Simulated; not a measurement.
**Strength of the C–H bond: C2H2F → C2HF + H**

Species: C2H2F `C=[C]F`, doublet; C2HF (fluoroacetylene) `C#CF`, singlet; H atom, doublet. 

Shapes, held fixed at every level: PBE0-D4/def2-TZVP. Programs: an electronic-structure code. The zero-point and thermal change to 298 K, harmonic and unscaled (PBE0-D4/def2-TZVP), is -21.2 kJ/mol.

```json
{"level": "HF/def2-SVP", "kind": "Hartree–Fock", "ΔH(298 K) (kJ/mol)": "+226.6", "core time (sum over the molecules)": "–"}
{"level": "HF/def2-TZVPP", "kind": "Hartree–Fock", "ΔH(298 K) (kJ/mol)": "+225.0", "core time (sum over the molecules)": "–"}
{"level": "r2SCAN-D4/def2-TZVPP", "kind": "meta-GGA", "ΔH(298 K) (kJ/mol)": "+244.0", "core time (sum over the molecules)": "12 s"}
{"level": "B3LYP-D4/def2-TZVPP", "kind": "global hybrid", "ΔH(298 K) (kJ/mol)": "+228.2", "core time (sum over the molecules)": "7 s"}
{"level": "PBE0-D4/def2-TZVPP", "kind": "global hybrid", "ΔH(298 K) (kJ/mol)": "+230.1", "core time (sum over the molecules)": "16 s"}
{"level": "r2SCAN0-D4/def2-TZVPP", "kind": "global hybrid", "ΔH(298 K) (kJ/mol)": "+248.7", "core time (sum over the molecules)": "9.2 s"}
{"level": "wB97X-V/def2-TZVPP", "kind": "range-separated hybrid", "ΔH(298 K) (kJ/mol)": "+224.0", "core time (sum over the molecules)": "21 s"}
{"level": "B2PLYP/def2-TZVPP", "kind": "double hybrid", "ΔH(298 K) (kJ/mol)": "+213.7", "core time (sum over the molecules)": "16 s"}
```

B2PLYP/def2-TZVPP gives ΔH(298 K) = +213.7 kJ/mol; the levels span +213.7 to +248.7. A fragment pairs its electrons up again, so this isn't a typical strength of such a bond. The median of the levels is +227.4. No measured value is set beside it here. Spin contamination: C2H2F (⟨S²⟩ up to 0.93). Open shells run unrestricted unless RO is named. Core time is wall time times threads, on shared x86 and Arm servers, and rough.

Time and hardware: 26 timed runs behind this (inputs of 4 to 11 atoms) needed 1.3 s to 2.2 min of wall time each (median 3.6 s), on 2 to 4 threads of AMD EPYC 7R13 or Intel Xeon Platinum 8488C (where recorded). Of these: B3LYP-D4/def2-TZVPP single point (3 runs, 4 to 11 atoms), 1.7 to 2.8 s each on 2 to 4 threads; PBE0-D4/def2-TZVP vibrational analysis (2 runs, 4 to 5 atoms), 20 to 32 s each on 2 threads. This isn't a like-for-like benchmark. Some hosts were shared, and the program was a development build.
